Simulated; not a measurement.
I need a polarisability from point charges of C₃H₄S, SMILES CC1=CS1. Use the program's Python interface. Settings (for the species named): B3LYP, def2-SVPD basis, multiplicity 1.

`field_c3h4s.py`:
```python
# -*- coding: utf-8 -*-
import logging
import sys

import dft as az
import numpy as np
from rdkit import Chem
from rdkit.Chem import AllChem

logging.basicConfig(stream=sys.stdout, format="%(levelname)s:%(name)s:%(message)s")
logger = logging.getLogger("dft_job")
logger.setLevel(logging.INFO)

rd = Chem.AddHs(Chem.MolFromSmiles("CC1=CS1"))
AllChem.EmbedMolecule(rd, randomSeed=644)
AllChem.UFFOptimizeMolecule(rd)
geometry = az.Crystal.molecule()
for atom, xyz in zip(rd.GetAtoms(), rd.GetConformer().GetPositions()):
    geometry = geometry.atom(atom.GetSymbol(), xyz.round(5).tolist())

model = geometry.calculation()
model = model.basis(gaussian="def2-SVPD")
model = model.functional("B3LYP")
model = model.forces()
centre = np.mean([site.position_ang for site in geometry.cartesian_sites], axis=0)
field = 2 * 14.399645 * 3.0 / 25.0 ** 2


def dipole(axis, sign):
    arm = 25.0 * np.eye(3)[axis]
    pair = [{"charge": sign * 3.0, "position_ang": (centre - arm).tolist()}, {"charge": -sign * 3.0, "position_ang": (centre + arm).tolist()}]
    deck = model.input().set(az.key.basis.gaussian.point_charges, pair)
    return np.array(az.Session.from_dict(deck).plan().execute().report["charge_distribution"]["dipole_moment_e_ang"])


logger.info(f"field {field:.4f} V/A")
alpha = np.array([(dipole(axis, 1) - dipole(axis, -1)) / (2 * field) * 14.399645 for axis in range(3)])
logger.info("polarisability tensor (A^3)")
print(np.array2string(alpha, precision=3, suppress_small=True))
logger.info(f"mean {np.trace(alpha) / 3:.3f} A^3 = {np.trace(alpha) / 3 / 0.14818471:.2f} bohr^3")
```

```console
$ python field_c3h4s.py
INFO:dft_job:field 0.1382 V/A
INFO:dft_job:polarisability tensor (A^3)
[[10.067  0.322 -0.164]
 [ 0.346  8.564 -0.298]
 [-0.168 -0.307  6.742]]
INFO:dft_job:mean 8.458 A^3 = 57.07 bohr^3
```

Reading the output:
- The geometry is a force-field or estimated start, not a minimum of this method, and the basis set is short of its limit. The field of two point charges is only nearly even.
- b3lyp holds the VWN-RPA fit, as in Gaussian; the form of ORCA and Turbomole is b3lyp5.
- The whole script took 14 s on 1 thread of Intel(R) Xeon(R) 6975P-C (Granite Rapids), with other jobs on the host, peak memory 0.35 GiB.

(A comment or docstring line of the script was reworded after the run, the code is as it ran; lines on the test bed's own set-up are left out of the output.)
